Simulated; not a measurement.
The input, for the program:

```yaml
crystal:
  periodic: [false, false, false]
  atoms:
    - {symbol: Na, position_ang: [1.113550, 0.000000, 1.120244]}
    - {symbol: Mg, position_ang: [-1.061529, 0.000000, -0.969228]}
    - {symbol: H, position_ang: [0.198619, 0.000000, -2.179779]}
basis:
  gaussian: {orbitals: pcseg-2}
magnetization: {spin_polarized: true, initial_magnetization: 0}
correlation: {method: ccsdt_q, electrons: outside_noble_gas}
accuracy: high
```

```sh
$ dft run in.yaml --threads 1 --pin off --events-out ev --progress --plain --max-ram 2393MiB
```

Log:

```
889 factors; integrals over basis functions are off by at most 3.8e-9 eV
mean field evaluation 1: about -9849.4691 eV, gradient 5.6e0 eV
mean field evaluation 2: about -9849.4894 eV, gradient 5.6e0 eV
mean field evaluation 4: about -9849.9898 eV, gradient 4.0e-1 eV
mean field evaluation 8: about -9849.9949 eV, gradient 8.6e-4 eV
mean field evaluation 16: about -9850.2676 eV, gradient 9.5e-2 eV
mean field evaluation 32: about -9849.9949 eV, gradient 1.4e-2 eV
mean field evaluation 64: about -9850.2683 eV, gradient 8.8e-4 eV
mean field evaluation 96: about -9849.9798 eV, gradient 2.8e0 eV
mean field evaluation 128: about -9850.2683 eV, gradient 2.0e-3 eV
mean field evaluation 160: about -9847.3522 eV, gradient 4.5e0 eV
...
cycle  30  -1.55924614 eV  change   -6.7e-9 eV  update   4.3e-8
cycle  31  -1.55924615 eV  change   -8.3e-9 eV  update   2.2e-8
cycle  32  -1.55924616 eV  change   -1.0e-8 eV  update   1.3e-8
cycle  33  -1.55924616 eV  change   -6.6e-9 eV  update   6.3e-9
cycle  34  -1.55924617 eV  change   -3.5e-9 eV  update   3.2e-9
cycle  35  -1.55924617 eV  change   -2.2e-9 eV  update   1.8e-9
cycle  36  -1.55924617 eV  change   -1.1e-9 eV  update   1.0e-9
cycle  37  -1.55924617 eV  change  -8.3e-10 eV  update  6.6e-10
cycle  38  -1.55924617 eV  change  -4.1e-10 eV  update  3.7e-10
cycle  39  -1.55924617 eV  change  -2.0e-10 eV  update  1.7e-10
perturbative correction -0.00206166 eV, -0.0000757646 hartree
Total energy: -9851.82960901 eV, -362.0480603213 hartree
```

Ran on 1 thread of Intel Xeon, shared host: 16 s wall, 0.23 GiB peak host memory.
